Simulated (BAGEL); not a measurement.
# A workflow on CH4OSi (SMILES CO[SiH])

Aim: a single-point energy (HF/def2-SV(P)), then a single-point energy (NEVPT2(2,2)/def2-SV(P)), then a single-point energy (CASPT2(2,2)/def2-SV(P)) of CH4OSi. 

Program for the calculation: BAGEL 1.2.2.

2 further runs of the same task are left out: 2 set aside as unsound or not needed.

## Step 1: Starting point

CH4OSi has 7 atoms, charge 0, and is taken as a singlet. As SMILES, `CO[SiH]`. The C1–O2 distance was set to 3.243 Å, away from the relaxed value. At this shape a bond of the SMILES string is far longer than usual.

Bond lengths: O2–Si3 1.639 Å, C1–H4 1.092 Å, C1–H5 1.095 Å, C1–H6 1.092 Å, Si3–H7 1.552 Å. Angles: O2–Si3–H7 97.1°, H4–C1–H5 109.5°, H4–C1–H6 108.5°, H5–C1–H6 109.5°.

## Step 2: A single-point energy at HF/def2-SV(P) (density fitting with svp-jkfit) (run 1)

The input, input.json:

```json
{ "bagel": [

{
  "title": "molecule",
  "basis": "def2-sv_p_.json",
  "df_basis": "svp-jkfit",
  "geometry": [
    { "atom": "C", "xyz": [ -1.13829165,  3.20700696, -3.23407918 ] },
    { "atom": "O", "xyz": [ -0.83752662, -0.84376271,  1.35606747 ] },
    { "atom": "Si", "xyz": [  1.50592275, -2.62161705,  2.32417416 ] },
    { "atom": "H", "xyz": [ -2.61983693,  2.63120741, -4.55121829 ] },
    { "atom": "H", "xyz": [  0.66866447,  3.32416998, -4.23601197 ] },
    { "atom": "H", "xyz": [ -1.62376229,  5.06271802, -2.47081880 ] },
    { "atom": "H", "xyz": [  3.48030860, -1.73023324,  0.34789858 ] }
  ]
},
{ "title": "hf" },
{ "title": "print", "file": "orbitals.molden", "orbitals": true }

]}
```

The basis set def2-SV(P) is read from a file made from the Basis Set Exchange's data (not shown).

Started as:

```console
$ BAGEL_NUM_THREADS=1 BAGEL input.json > input.out
```

Log:

```text
* using 1 threads per process

  ===============================================================
  ===============================================================

  *** Geometry ***

[... 20 lines left out ...]
  === Nuclear Repulsion ===
    79.0735643128

      * DIIS with orbital gradients will be used.

  === RHF iteration (def2-sv_p_.json) ===
      0       -402.71096439          0.04337224           0.02
      1       -401.56797561          0.08522620           0.02
      2       -403.33216733          0.01988693           0.02
[... 15 lines of this table left out ...]
     18       -403.51958674          0.00000001           0.02
    * SCF iteration converged.

    * Permanent dipole moment:
           (   -0.079159,    -1.521884,     1.815353) a.u.

    * METHOD: HF                                   0.41

    * METHOD: PRINT                                0.01

  ===============================================================
```

It took 0.64 s on 1 thread of Arm Neoverse V1, shared host; peak memory 0.14 GiB.

## Step 3: The energy at NEVPT2(2,2)/def2-SV(P) (density fitting with svp-jkfit) (run 2)

The input, job.json:

```json
{ "bagel" : [

{
  "title" : "molecule",
  "basis" : "def2-sv_p_.json",
  "df_basis" : "svp-jkfit",
  "geometry" : [
    { "atom" : "C", "xyz" : [    -1.13829165,     3.20700696,    -3.23407918 ] },
    { "atom" : "O", "xyz" : [    -0.83752662,    -0.84376271,     1.35606747 ] },
    { "atom" : "Si", "xyz" : [     1.50592275,    -2.62161705,     2.32417416 ] },
    { "atom" : "H", "xyz" : [    -2.61983693,     2.63120741,    -4.55121829 ] },
    { "atom" : "H", "xyz" : [     0.66866447,     3.32416998,    -4.23601197 ] },
    { "atom" : "H", "xyz" : [    -1.62376229,     5.06271802,    -2.47081880 ] },
    { "atom" : "H", "xyz" : [     3.48030860,    -1.73023324,     0.34789858 ] }
  ]
},

{
  "title" : "hf"
},

{
  "title" : "nevpt2",
  "nstate" : 1,
  "nact" : 2,
  "nclosed" : 15,
  "active" : [13, 17],
  "maxiter" : 200,
  "natocc" : true,
  "ncore" : 7
},

{
  "title" : "print",
  "file" : "orbitals.molden",
  "orbitals" : true
}

]}
```

The basis set def2-SV(P) is read from a file made from the Basis Set Exchange's data (not shown).

Started as:

```console
$ BAGEL_NUM_THREADS=1 BAGEL job.json > job.out
```

Log:

```text
* using 1 threads per process

  ===============================================================
  ===============================================================

  *** Geometry ***

[... 31 lines left out ...]
    * SCF iteration converged.
[... 1 line left out ...]
    * Permanent dipole moment:
[... 28 lines left out ...]
    * Second-order optimization converged. *
[... 9 lines left out ...]
     * ci vector, state   0, <S^2> = 0.0000
       2.     0.7600183470
       .2    -0.6499016173

  === DF-NEVPT2 calculation ===

    * 3-index integral transformation done
    * assembly done

      NEVPT2 correlation energy:   -0.3348424544      0.05

          (+0)     -0.2354062932
          (+0)'    -0.0160141358
          (+1)     -0.0210984073
          (+1)'    -0.0000000000
          (+2)     -0.0000595139
          (-1)     -0.0621937059
          (-1)'     0.0000000000
          (-2)     -0.0000703984

      NEVPT2 total energy:       -403.9986086217

    * METHOD: NEVPT2                               1.46

    * METHOD: PRINT                                0.01

  ===============================================================
```

Run time: 2.1 s. Hardware: 1 thread of Arm Neoverse V1, shared host; peak memory 0.14 GiB.

## Step 4: The energy at CASPT2(2,2)/def2-SV(P) (density fitting with svp-jkfit) (run 3)

The input, caspt2.json:

```json
{ "bagel": [

{
  "title": "molecule",
  "basis": "def2-sv_p_.json",
  "df_basis": "svp-jkfit",
  "geometry": [
    { "atom": "C", "xyz": [ -1.13829165,  3.20700696, -3.23407918 ] },
    { "atom": "O", "xyz": [ -0.83752662, -0.84376271,  1.35606747 ] },
    { "atom": "Si", "xyz": [  1.50592275, -2.62161705,  2.32417416 ] },
    { "atom": "H", "xyz": [ -2.61983693,  2.63120741, -4.55121829 ] },
    { "atom": "H", "xyz": [  0.66866447,  3.32416998, -4.23601197 ] },
    { "atom": "H", "xyz": [ -1.62376229,  5.06271802, -2.47081880 ] },
    { "atom": "H", "xyz": [  3.48030860, -1.73023324,  0.34789858 ] }
  ]
},
{
  "title": "hf"
},
{
  "title": "casscf",
  "nstate": 1,
  "nact": 2,
  "nclosed": 15,
  "active": [13, 17],
  "maxiter": 200,
  "natocc": true
},
{
  "title": "print",
  "file": "orbitals.molden",
  "orbitals": true
},
{
  "title": "smith",
  "method": "caspt2",
  "ms": true,
  "xms": true,
  "sssr": true,
  "shift": 0.2,
  "shift_imag": true,
  "ncore": 7
}

]}
```

The basis set def2-SV(P) is read from a file made from the Basis Set Exchange's data (not shown).

Started as:

```console
$ BAGEL_NUM_THREADS=1 BAGEL caspt2.json > caspt2.out
```

Log:

```text
* using 1 threads per process

  ===============================================================
  ===============================================================

  *** Geometry ***

[... 33 lines left out ...]
    * Permanent dipole moment:
[... 37 lines left out ...]
     * ci vector, state   0, <S^2> = 0.0000
[... 21 lines left out ...]
       #      aibj      arbs      arbi      airj      risj      airs      arst      rist         Etot      error   time
[... 9 lines left out ...]
      ------------------------------------------------------------------------------------------------------------------

    * CASPT2 energy : state  0     -404.0099628064
        w/o shift correction       -404.0072930336
        reference weight              0.8857240941

    * METHOD: SMITH                                0.17

  ===============================================================
```

Run time: 2.2 s. Hardware: 1 thread of Arm Neoverse V1, shared host; peak memory 0.14 GiB.

## Step 5: What came out

| quantity | value |
| --- | --- |
| run 1, HF/def2-SV(P): total energy | -403.51959 Eh |
| run 1, HF/def2-SV(P): dipole moment | 6.02 D |
| run 1, HF/def2-SV(P): HOMO energy | -6.84 eV |
| run 1, HF/def2-SV(P): LUMO energy | -2.17 eV |
| run 1, HF/def2-SV(P): HOMO–LUMO gap | 4.67 eV |
| run 2, NEVPT2(2,2)/def2-SV(P): total energy | -403.99861 Eh |
| run 3, CASPT2(2,2)/def2-SV(P): total energy | -404.00996 Eh |

In words: One bond (run 1, HF/def2-SV(P)) is far stretched, which a spin-restricted single reference describes badly; a broken-symmetry solution may lie lower.
